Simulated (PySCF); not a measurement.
PySCF input (M06-2X/def2-TZVPD):

```python
from pyscf import gto, scf, dft

mol = gto.M(
    atom='''
    O     0.10099332    1.41619481   -0.12530546
    C     0.01300559    0.17658011    0.33465754
    H     0.00807600    0.08873082    1.47459969
    C    -1.30474202   -0.54356908   -0.09708198
    C     1.21402198   -0.72345292   -0.10005249
    H    -1.34154249   -0.59203777   -1.19230692
    H     1.24099077   -0.77647585   -1.19535263
    H    -2.15658108    0.05414601    0.23939424
    H     2.14294415   -0.25291535    0.23432359
    H    -1.40344546   -1.56235804    0.30983993
    H     1.16789825   -1.74599699    0.30680741
    ''',
    basis='def2-tzvpd',
    charge=-1,
    spin=0,
    verbose=4,
)

mf = dft.RKS(mol, xc='m062x').density_fit(auxbasis='def2-universal-jkfit')
mf.grids.level = 4
mf.conv_tol = 1e-9
mf.max_cycle = 100
mf.max_memory = 1500
mf.kernel()
if not mf.converged:
    mf = mf.newton()
    mf.kernel(mf.make_rdm1())
mf.analyze()
```

End of the output:

```
Extra cycle  E= -193.727783817598  delta_E= -6.93e-12  |g|= 2.75e-06  |ddm|= 5.24e-05
converged SCF energy = -193.727783817598
**** SCF Summaries ****
Total Energy =                        -193.727783817598237
Nuclear Repulsion Energy =             125.601611715061466
One-electron Energy =                 -518.264302373227792
Two-electron Energy =                  198.934906840568090
Two-electron Coulomb Energy =          226.528914040566889
DFT Exchange-Correlation Energy =      -27.594007199998806
HOMO-LUMO gap [eV] =                     5.576832503185336
**** MO energy ****
MO #1   energy= -19.3015195701307  occ= 2
MO #2   energy= -10.3679205014786  occ= 2
MO #3   energy= -10.334135546579   occ= 2
MO #4   energy= -10.3341239114078  occ= 2
MO #5   energy= -0.828311387372139 occ= 2
MO #6   energy= -0.636961467390392 occ= 2
MO #7   energy= -0.584617178072698 occ= 2
MO #8   energy= -0.427803848150269 occ= 2
MO #9   energy= -0.327804095806258 occ= 2
MO #10  energy= -0.299298274298134 occ= 2
MO #11  energy= -0.290171208873872 occ= 2
MO #12  energy= -0.264212813371934 occ= 2
MO #13  energy= -0.212335881350422 occ= 2
MO #14  energy= -0.21203606445181  occ= 2
MO #15  energy= -0.196222107202512 occ= 2
MO #16  energy= -0.0489922754254537 occ= 2
MO #17  energy= -0.0463907826176926 occ= 2
MO #18  energy= 0.158554033463577  occ= 0
MO #19  energy= 0.175444025128839  occ= 0
MO #20  energy= 0.184169123649062  occ= 0
MO #21  energy= 0.207938343977999  occ= 0
MO #22  energy= 0.226562978180469  occ= 0
MO #23  energy= 0.23383655746692   occ= 0
MO #24  energy= 0.237335596609206  occ= 0
MO #25  energy= 0.258809582072454  occ= 0
MO #26  energy= 0.263619470087801  occ= 0
MO #27  energy= 0.280768331642803  occ= 0
MO #28  energy= 0.285198916472718  occ= 0
MO #29  energy= 0.306667277624113  occ= 0
MO #30  energy= 0.315103880026098  occ= 0
MO #31  energy= 0.320238339008183  occ= 0
MO #32  energy= 0.333657554221373  occ= 0
MO #33  energy= 0.336801557629592  occ= 0
MO #34  energy= 0.357376956901472  occ= 0
MO #35  energy= 0.379505229422879  occ= 0
MO #36  energy= 0.38835056851307   occ= 0
MO #37  energy= 0.402693638208404  occ= 0
MO #38  energy= 0.407087424542471  occ= 0
MO #39  energy= 0.410739127565468  occ= 0
MO #40  energy= 0.428006547167558  occ= 0
MO #41  energy= 0.43685890138473   occ= 0
MO #42  energy= 0.443145881090809  occ= 0
MO #43  energy= 0.445266973713193  occ= 0
MO #44  energy= 0.459957229791639  occ= 0
MO #45  energy= 0.460858871145455  occ= 0
MO #46  energy= 0.461058786690608  occ= 0
MO #47  energy= 0.475339940217216  occ= 0
MO #48  energy= 0.476730303623642  occ= 0
MO #49  energy= 0.481699897090128  occ= 0
MO #50  energy= 0.486193972539327  occ= 0
MO #51  energy= 0.490625654887343  occ= 0
MO #52  energy= 0.512400409783442  occ= 0
MO #53  energy= 0.520813665569476  occ= 0
MO #54  energy= 0.53244039474651   occ= 0
MO #55  energy= 0.547297902422341  occ= 0
MO #56  energy= 0.551517706548254  occ= 0
MO #57  energy= 0.570570875214625  occ= 0
MO #58  energy= 0.578644027793858  occ= 0
MO #59  energy= 0.58401133725385   occ= 0
MO #60  energy= 0.586188954745757  occ= 0
MO #61  energy= 0.589104209259592  occ= 0
MO #62  energy= 0.591169667803272  occ= 0
MO #63  energy= 0.602265057034915  occ= 0
MO #64  energy= 0.604745711141265  occ= 0
MO #65  energy= 0.617946010424078  occ= 0
MO #66  energy= 0.634355952539     occ= 0
MO #67  energy= 0.649764003115191  occ= 0
MO #68  energy= 0.676513698707752  occ= 0
MO #69  energy= 0.689587130083606  occ= 0
MO #70  energy= 0.708526771883152  occ= 0
MO #71  energy= 0.715387087546668  occ= 0
MO #72  energy= 0.740281926444863  occ= 0
MO #73  energy= 0.747933999596318  occ= 0
MO #74  energy= 0.778862265512025  occ= 0
MO #75  energy= 0.787798387206825  occ= 0
MO #76  energy= 0.79307652685929   occ= 0
MO #77  energy= 0.841851847397318  occ= 0
MO #78  energy= 0.843734748087923  occ= 0
MO #79  energy= 0.868844647889514  occ= 0
MO #80  energy= 0.875352928020814  occ= 0
MO #81  energy= 0.876246761220885  occ= 0
MO #82  energy= 0.884880055808353  occ= 0
MO #83  energy= 0.897520842749693  occ= 0
MO #84  energy= 0.90510606618936   occ= 0
MO #85  energy= 0.905194019986511  occ= 0
MO #86  energy= 0.924223088477617  occ= 0
MO #87  energy= 0.925423706017422  occ= 0
MO #88  energy= 0.927267484771375  occ= 0
MO #89  energy= 0.935944568049923  occ= 0
MO #90  energy= 0.966710280780989  occ= 0
MO #91  energy= 0.982685783850588  occ= 0
MO #92  energy= 0.98610705837127   occ= 0
MO #93  energy= 1.03646236814432   occ= 0
MO #94  energy= 1.05240610857672   occ= 0
MO #95  energy= 1.11694103342106   occ= 0
MO #96  energy= 1.17060856933494   occ= 0
MO #97  energy= 1.17077595939905   occ= 0
MO #98  energy= 1.17388771039029   occ= 0
MO #99  energy= 1.23584174836517   occ= 0
MO #100 energy= 1.26728358042644   occ= 0
MO #101 energy= 1.29006639854115   occ= 0
MO #102 energy= 1.33827423341931   occ= 0
MO #103 energy= 1.37904746288127   occ= 0
MO #104 energy= 1.39064529139055   occ= 0
MO #105 energy= 1.39528436498563   occ= 0
MO #106 energy= 1.45558308413581   occ= 0
MO #107 energy= 1.47028084166744   occ= 0
[...]
```

It need not be the lowest isomer of its formula. Whether it binds its extra electron was not tested at this geometry.
